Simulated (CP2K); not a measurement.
# BF (SMILES [B]F): BLYP-D3(BJ)/DZVP-MOLOPT-SR-GTH (core potential)

What is the energy change on altering one bond length of BF at BLYP-D3(BJ)/DZVP-MOLOPT-SR-GTH (core potential)? 

Program for the calculation: CP2K 2026.2.

### Step 1. The molecule

BF has 2 atoms, charge 0, and is taken as a singlet. As SMILES, `[B]F`. The shape is that of a PBE0-D4/def2-TZVP optimisation.

Bond lengths: B1–F2 1.263 Å.

### Step 2. A single-point energy at BLYP-D3(BJ)/DZVP-MOLOPT-SR-GTH (core potential)

run.inp reads:

```
&GLOBAL
    PROJECT run
    RUN_TYPE ENERGY
    PRINT_LEVEL MEDIUM
&END GLOBAL

&FORCE_EVAL
    METHOD Quickstep
    &DFT
        BASIS_SET_FILE_NAME BASIS_MOLOPT
        POTENTIAL_FILE_NAME GTH_POTENTIALS
        &QS
            METHOD GPW
            EPS_DEFAULT 1.0E-10
        &END QS
        &MGRID
            CUTOFF 400
            REL_CUTOFF 50
            NGRIDS 4
        &END MGRID
        &POISSON
            PERIODIC NONE
            POISSON_SOLVER WAVELET
        &END POISSON
        &SCF
            SCF_GUESS ATOMIC
            EPS_SCF 1.0E-06
            MAX_SCF 50
            &OT
                MINIMIZER DIIS
                PRECONDITIONER FULL_ALL
            &END OT
            &OUTER_SCF
                EPS_SCF 1.0E-06
                MAX_SCF 8
            &END OUTER_SCF
        &END SCF
        &XC
            &XC_FUNCTIONAL BLYP
            &END XC_FUNCTIONAL
            &VDW_POTENTIAL
                POTENTIAL_TYPE PAIR_POTENTIAL
                &PAIR_POTENTIAL
                    TYPE DFTD3(BJ)
                    PARAMETER_FILE_NAME dftd3.dat
                    REFERENCE_FUNCTIONAL BLYP
                    R_CUTOFF 15
                &END PAIR_POTENTIAL
            &END VDW_POTENTIAL
        &END XC
        &PRINT
            &MOMENTS
                PERIODIC F
                REFERENCE COM
                MAX_MOMENT 1
            &END MOMENTS
            &MO_CUBES
                NLUMO 3
                NHOMO -1
                WRITE_CUBE F
            &END MO_CUBES
            &HIRSHFELD OFF
            &END HIRSHFELD
        &END PRINT
    &END DFT
    &SUBSYS
        &CELL
            ABC 11.3 11.3 11.3
            PERIODIC NONE
        &END CELL
        &COORD
            UNIT bohr
            B      0.0000000     0.0000000    -0.0176689
            F      0.0000000     0.0000000     2.3692252
        &END COORD
        &TOPOLOGY
            &CENTER_COORDINATES
            &END CENTER_COORDINATES
        &END TOPOLOGY
        &KIND B
            BASIS_SET DZVP-MOLOPT-SR-GTH-q3
            POTENTIAL GTH-BLYP-q3
        &END KIND
        &KIND F
            BASIS_SET DZVP-MOLOPT-SR-GTH-q7
            POTENTIAL GTH-BLYP-q7
        &END KIND
    &END SUBSYS
&END FORCE_EVAL
```

Run with:

```
$ OMP_NUM_THREADS=1 cp2k.psmp run.inp > run.out
```

What it wrote:

```text
CP2K| version string:                                       CP2K version 2026.2
[...]
 GLOBAL| Method name                                                        CP2K
[...]
 GLOBAL| Run type                                                         ENERGY
[...]
 DFT| Spin restricted Kohn-Sham (RKS) calculation                            RKS
 DFT| Multiplicity                                                             1
[...]
 DFT| Charge                                                                   0
[...]
 FUNCTIONAL| BECKE88:
 FUNCTIONAL| LYP:
[...]
 QS| Method:                                                                 GPW
[...]
 QS| Density cutoff [a.u.]:                                                200.0
[...]
 QS| Relative density cutoff [a.u.]:                                        25.0
[...]
                             - Atoms:                                          2
[...]
                             - Spherical basis functions:                     26
[...]
 Number of electrons:                                                         10
[...]
     1 OT DIIS     0.15E+00    2.4     0.52042188       -25.8068490770 -2.58E+01
[...]
    27 OT DIIS     0.15E+00    1.9     0.00000067       -27.0052902033 -2.07E-11
  *** SCF run converged in    27 steps ***
[...]
  Overlap energy of the core charge distribution:               0.00000441277261
  Self energy of the core charge distribution:                -70.62693205845474
  Core Hamiltonian energy:                                     19.95278796616590
  Hartree energy:                                              29.26258268019829
  Exchange-correlation energy:                                 -5.59299847849551
  Dispersion energy:                                           -0.00073472547876
  Total energy:                                               -27.00529020329221
[...]
                     Mulliken Population Analysis
 #  Atom  Element  Kind  Atomic population                           Net charge
       1     B        1          3.005473                             -0.005473
       2     F        2          6.994527                              0.005473
 # Total charge                             10.000000                 -0.000000
[...]
  Dipole moment [Debye]
    X=  0.8532554E-06 Y= -0.2828811E-05 Z=  0.9347907E+00  Total=      0.9347907
[...]
 HOMO - LUMO gap [eV] :    4.645249
 ENERGY| Total FORCE_EVAL ( QS ) energy [hartree]            -27.005290203292212
[...]
```

Wall time 54 s (1 thread of Arm Neoverse V1, shared host); peak memory 0.94 GiB.

### Step 3. The distorted shape at the same level

qs.inp reads:

```
&GLOBAL
    PROJECT qs
    RUN_TYPE ENERGY
    PRINT_LEVEL MEDIUM
&END GLOBAL

&FORCE_EVAL
    METHOD QUICKSTEP
    &DFT
        BASIS_SET_FILE_NAME BASIS_MOLOPT
        POTENTIAL_FILE_NAME GTH_POTENTIALS
        CHARGE 0
        MULTIPLICITY 1
        ! Quickstep
        &QS
            METHOD GPW
            EPS_DEFAULT 1.0E-10
        &END QS
        ! real-space grids
        &MGRID
            CUTOFF 400
            REL_CUTOFF 50
            NGRIDS 4
        &END MGRID
        ! cluster boundary conditions
        &POISSON
            PERIODIC NONE
            POISSON_SOLVER WAVELET
        &END POISSON
        ! SCF settings
        &SCF
            SCF_GUESS ATOMIC
            EPS_SCF 1.0E-06
            MAX_SCF 40
            &OT ON
                MINIMIZER DIIS
                PRECONDITIONER FULL_ALL
            &END OT
            &OUTER_SCF
                EPS_SCF 1.0E-06
                MAX_SCF 8
            &END OUTER_SCF
        &END SCF
        &XC
            &XC_FUNCTIONAL BLYP
            &END XC_FUNCTIONAL
            &VDW_POTENTIAL
                POTENTIAL_TYPE PAIR_POTENTIAL
                &PAIR_POTENTIAL
                    TYPE DFTD3(BJ)
                    PARAMETER_FILE_NAME dftd3.dat
                    REFERENCE_FUNCTIONAL BLYP
                    R_CUTOFF 15
                &END PAIR_POTENTIAL
            &END VDW_POTENTIAL
        &END XC
        &PRINT
            &MOMENTS
                PERIODIC F
                REFERENCE COM
                MAX_MOMENT 1
            &END MOMENTS
            &MO_CUBES
                NLUMO 3
                NHOMO -1
                WRITE_CUBE F
            &END MO_CUBES
            &HIRSHFELD OFF
            &END HIRSHFELD
        &END PRINT
    &END DFT
    &SUBSYS
        &CELL
            ABC [angstrom] 11.5 11.5 11.5
            PERIODIC NONE
        &END CELL
        &COORD
            B      0.000000     0.000000    -0.198860
            F      0.000000     0.000000     1.253740
        &END COORD
        &TOPOLOGY
            &CENTER_COORDINATES
            &END CENTER_COORDINATES
        &END TOPOLOGY
        &KIND B
            BASIS_SET DZVP-MOLOPT-SR-GTH-q3
            POTENTIAL GTH-BLYP-q3
        &END KIND
        &KIND F
            BASIS_SET DZVP-MOLOPT-SR-GTH-q7
            POTENTIAL GTH-BLYP-q7
        &END KIND
    &END SUBSYS
&END FORCE_EVAL
```

Run with:

```
$ OMP_NUM_THREADS=1 cp2k.psmp qs.inp > qs.out
```

What it wrote:

```text
CP2K| version string:                                       CP2K version 2026.2
[...]
 GLOBAL| Method name                                                        CP2K
[...]
 GLOBAL| Run type                                                         ENERGY
[...]
 DFT| Spin restricted Kohn-Sham (RKS) calculation                            RKS
 DFT| Multiplicity                                                             1
[...]
 DFT| Charge                                                                   0
[...]
 FUNCTIONAL| BECKE88:
 FUNCTIONAL| LYP:
[...]
 QS| Method:                                                                 GPW
[...]
 QS| Density cutoff [a.u.]:                                                200.0
[...]
 QS| Relative density cutoff [a.u.]:                                        25.0
[...]
                             - Atoms:                                          2
[...]
                             - Spherical basis functions:                     26
[...]
 Number of electrons:                                                         10
[...]
     1 OT DIIS     0.15E+00    2.8     0.55613466       -25.7789407218 -2.58E+01
[...]
    31 OT DIIS     0.15E+00    2.3     0.00000088       -26.9890749261 -1.65E-11
  *** SCF run converged in    31 steps ***
[...]
  Overlap energy of the core charge distribution:               0.00000005723052
  Self energy of the core charge distribution:                -70.62693205845474
  Core Hamiltonian energy:                                     19.64542132125890
  Hartree energy:                                              29.50586164405974
  Exchange-correlation energy:                                 -5.51269190887693
  Dispersion energy:                                           -0.00073398128183
  Total energy:                                               -26.98907492606435
[...]
                     Mulliken Population Analysis
 #  Atom  Element  Kind  Atomic population                           Net charge
       1     B        1          2.810236                              0.189764
       2     F        2          7.189764                             -0.189764
 # Total charge                             10.000000                  0.000000
[...]
  Dipole moment [Debye]
    X=  0.4138938E-05 Y=  0.1058623E-06 Z= -0.3609949E-01  Total=      0.0360995
[...]
 HOMO - LUMO gap [eV] :    4.461686
 ENERGY| Total FORCE_EVAL ( QS ) energy [hartree]            -26.989074926064355
[...]
```

It took 73 s on 1 thread of Arm Neoverse V1, shared host; peak memory 1.1 GiB.

### Step 4. Outcome

Level: BLYP-D3(BJ)/DZVP-MOLOPT-SR-GTH (core potential).

```
                                                         quantity         value
                                        first shape: total energy  -27.00529 Eh
                                       first shape: dipole moment        0.93 D
                                         first shape: HOMO energy      -6.30 eV
                                         first shape: LUMO energy      -1.66 eV
                                       first shape: HOMO–LUMO gap       4.65 eV
                                   first shape: dispersion energy  -1.93 kJ/mol
                                    distorted shape: total energy  -26.98907 Eh
                                   distorted shape: dipole moment        0.04 D
                                     distorted shape: HOMO energy      -7.04 eV
                                     distorted shape: LUMO energy      -2.58 eV
                                   distorted shape: HOMO–LUMO gap       4.46 eV
                               distorted shape: dispersion energy  -1.93 kJ/mol
energy change with the B1–F2 bond stretched from 1.263 to 1.453 Å      0.441 eV
```

What this shows: With the B1–F2 bond stretched from 1.263 to 1.453 Å the energy rises by 0.44 eV (42.6 kJ/mol). The first shape isn't relaxed at this level, so the change isn't measured from a minimum.
